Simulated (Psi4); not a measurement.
**U-wB97M-V/4ZaPa-NR (density fitting, sweep point 3) run of BH2F− (SMILES [BH2-]F)**

Aim: the energy change on altering one bond length of BH2F− at U-wB97M-V/4ZaPa-NR (density fitting, sweep point 3), from 2 runs. Input form: a Python script.

Program for the calculation: Psi4 1.11.

## Step 1: The molecule

BH2F−: 4 atoms, total charge -1, spin state doublet. SMILES: `[BH2-]F`. Geometry: relaxed at GFN2-xTB.

Bond lengths: B1–F2 1.499 Å, B1–H3 1.242 Å, B1–H4 1.242 Å. Angles: F2–B1–H3 108.4°, F2–B1–H4 108.4°, H3–B1–H4 113.0°.

## Step 2: A single-point energy at U-wB97M-V/4ZaPa-NR (density fitting, sweep point 3)

Input file calc.py:

```python
import psi4

psi4.set_memory(1600000000)
psi4.set_num_threads(1)
psi4.set_output_file('psi4.out', False)

m = psi4.geometry("""
-1 2
B     -0.086340     0.304430     0.102380
F      1.031910    -0.468820     0.732960
H     -1.140340    -0.333670     0.256190
H      0.194760     0.498060    -1.091520
units angstrom
symmetry c1
""")

psi4.set_options({
    'basis': '4ZaPa-NR',
    'reference': 'uks',
    'puream': True,
    'scf_type': 'df',
    'dft_radial_points': 99,
    'dft_spherical_points': 590,
    'maxiter': 150,
})

e_tot = psi4.energy("WB97M-V")
print(f'total energy {e_tot:.8f} hartree = {e_tot * 27.211386:.5f} eV')
for k, v in sorted(psi4.core.scalar_variables().items()):
    print(f'{k:45s} {v:18.10f}')
```

Started as:

```console
$ python calc.py
```

psi4.out:

```text
[...]
  Running in c1 symmetry.
[...]
  Nuclear repulsion =   24.681591575925811
[...]
  Multiplicity = 2
[...]
  Nalpha       = 9
  Nbeta        = 8
[...]
    Number of basis functions: 222
[...]
   @DF-UKS iter   1:  -125.79780031031571   -7.40042e-01   2.04736e-03 DIIS/ADIIS
[...]
   @DF-UKS iter  11:  -125.90875558528182   -1.90535e-07   1.57677e-07 DIIS
[...]
   @S^2 Observed:                7.512419704E-01
[...]
    Orbital Energies [Eh]
    ---------------------
    Alpha Occupied:
       1A    -24.640018     2A     -6.702845     3A     -1.052016
       4A     -0.411461     5A     -0.307498     6A     -0.307300
       7A     -0.279668     8A     -0.180315     9A     -0.013009
    Alpha Virtual:
      10A      0.096047    11A      0.099246    12A      0.148146
      13A      0.164273    14A      0.165895    15A      0.192431
      16A      0.206145    17A      0.231188    18A      0.290549
      19A      0.311780    20A      0.313576    21A      0.333370
      22A      0.343115    23A      0.345597    24A      0.375800
      25A      0.376654    26A      0.408320    27A      0.413361
[...]
  @DF-UKS Final Energy:  -125.90875558528182
   => Energetics <=
    Nuclear Repulsion Energy =             24.6815915759258111
    One-Electron Energy =                -226.6357585520176485
    Two-Electron Energy =                  86.9348511055650732
    DFT Exchange-Correlation Energy =     -10.9596808157020558
    Empirical Dispersion Energy =           0.0000000000000000
    VV10 Nonlocal Energy =                  0.0702411009469969
    Total Energy =                       -125.9087555852818241
[...]
 Multipole Moments:
 ------------------------------------------------------------------------------------
     Multipole            Electronic (a.u.)      Nuclear  (a.u.)        Total (a.u.)
 ------------------------------------------------------------------------------------
 L = 1.  Multiply by 2.5417464519 to convert [e a0] to [Debye]
 Dipole X            :          2.6059287           -1.7653708            0.8405579
 Dipole Y            :         -1.4421968            0.3023381           -1.1398587
 Dipole Z            :          1.6916885           -1.5623787            0.1293098
 Magnitude           :                                                    1.4221591
[...]
```

Standard output:

```text
total energy -125.90875559 hartree = -3426.15175 eV
CURRENT ENERGY                                   -125.9087555853
CURRENT REFERENCE ENERGY                         -125.9087555853
DD SOLVATION ENERGY                                 0.0000000000
DFT FUNCTIONAL TOTAL ENERGY                      -125.9087555853
DFT TOTAL ENERGY                                 -125.9087555853
DFT VV10 ENERGY                                     0.0702411009
DFT XC ENERGY                                     -10.9596808157
GRID ELECTRONS ALPHA                                8.9996397820
GRID ELECTRONS BETA                                 7.9999988775
GRID ELECTRONS TOTAL                               16.9996386594
NUCLEAR REPULSION ENERGY                           24.6815915759
ONE-ELECTRON ENERGY                              -226.6357585520
PCM POLARIZATION ENERGY                             0.0000000000
PE ENERGY                                           0.0000000000
SCF ITERATION ENERGY                             -125.9087555853
SCF ITERATIONS                                     11.0000000000
SCF TOTAL ENERGY                                 -125.9087555853
TWO-ELECTRON ENERGY                                86.9348511056
XC GRID RADIAL POINTS                              99.0000000000
XC GRID SPHERICAL POINTS                          590.0000000000
XC GRID TOTAL POINTS                           227971.0000000000
```

It took 4.4 min on 1 thread of Intel Xeon Platinum 8259CL at 2.50GHz (Skylake/Cascade Lake), shared host; peak memory 1.4 GiB.

## Step 3: The distorted shape, same level

Input file calc.py:

```python
import psi4

psi4.set_memory(1600000000)
psi4.set_num_threads(1)
psi4.set_output_file('output.dat', False)

geom = psi4.geometry("""
-1 2
B     -0.309982     0.459074    -0.023731
F      1.031910    -0.468820     0.732960
H     -1.363982    -0.179026     0.130079
H     -0.028882     0.652704    -1.217631
symmetry c1
""")

options = {'basis': '4ZaPa-NR', 'reference': 'uks', 'puream': True, 'scf_type': 'df', 'dft_radial_points': 99, 'dft_spherical_points': 590, 'maxiter': 150}
psi4.set_options(options)

result = psi4.energy('wb97m-v')
print('E =', round(result, 9))
```

Started as:

```console
$ python calc.py
```

output.dat:

```text
[...]
  Running in c1 symmetry.
[...]
  Nuclear repulsion =   21.587547666874183
[...]
  Multiplicity = 2
[...]
  Nalpha       = 9
  Nbeta        = 8
[...]
    Number of basis functions: 222
[...]
   @DF-UKS iter   1:  -125.77706234300709   -8.99046e-01   2.12053e-03 DIIS/ADIIS
[...]
   @DF-UKS iter   9:  -125.88009280883696   -4.84901e-07   3.44501e-07 DIIS
[...]
   @S^2 Observed:                7.515800947E-01
[...]
    Orbital Energies [Eh]
    ---------------------
    Alpha Occupied:
       1A    -24.599175     2A     -6.719430     3A     -0.982888
       4A     -0.388083     5A     -0.256454     6A     -0.254823
       7A     -0.237254     8A     -0.194434     9A     -0.039840
    Alpha Virtual:
      10A      0.098466    11A      0.099769    12A      0.149808
      13A      0.163585    14A      0.165676    15A      0.190581
      16A      0.205632    17A      0.236207    18A      0.287356
      19A      0.313593    20A      0.322113    21A      0.327008
      22A      0.346148    23A      0.347110    24A      0.389334
      25A      0.391123    26A      0.398890    27A      0.406354
[...]
  @DF-UKS Final Energy:  -125.88009280883696
   => Energetics <=
    Nuclear Repulsion Energy =             21.5875476668741832
    One-Electron Energy =                -220.8832688169526932
    Two-Electron Energy =                  84.2640497231911212
    DFT Exchange-Correlation Energy =     -10.9190549061974185
    Empirical Dispersion Energy =           0.0000000000000000
    VV10 Nonlocal Energy =                  0.0706335242478565
    Total Energy =                       -125.8800928088369631
[...]
 Multipole Moments:
 ------------------------------------------------------------------------------------
     Multipole            Electronic (a.u.)      Nuclear  (a.u.)        Total (a.u.)
 ------------------------------------------------------------------------------------
 L = 1.  Multiply by 2.5417464519 to convert [e a0] to [Debye]
 Dipole X            :          2.4267401           -1.9734161            0.4533240
 Dipole Y            :         -1.0694730            0.4461973           -0.6232757
 Dipole Z            :          1.7442064           -1.6796948            0.0645116
 Magnitude           :                                                    0.7733932
[...]
```

On the terminal:

```text
E = -125.880092809
```

It took 3.8 min on 1 thread of Intel Xeon Platinum 8259CL at 2.50GHz (Skylake/Cascade Lake), shared host; peak memory 1.4 GiB.

## Step 4: Results

At U-wB97M-V/4ZaPa-NR (density fitting, sweep point 3):

| quantity | value |
| --- | --- |
| first shape: total energy | -125.90876 Eh |
| first shape: HOMO energy (highest over α and β) | -0.35 eV |
| first shape: LUMO energy (lowest over α and β) | 2.57 eV |
| first shape: ⟨S²⟩ | 0.751 |
| distorted shape: total energy | -125.88009 Eh |
| distorted shape: HOMO energy (highest over α and β) | -1.08 eV |
| distorted shape: LUMO energy (lowest over α and β) | 2.64 eV |
| distorted shape: ⟨S²⟩ | 0.752 |
| energy change with the B1–F2 bond stretched from 1.499 to 1.798 Å | 0.780 eV |

What this shows: With the B1–F2 bond stretched from 1.499 to 1.798 Å the energy rises by 0.78 eV (18.0 kcal/mol). The first shape isn't relaxed at this level, so the change isn't measured from a minimum.
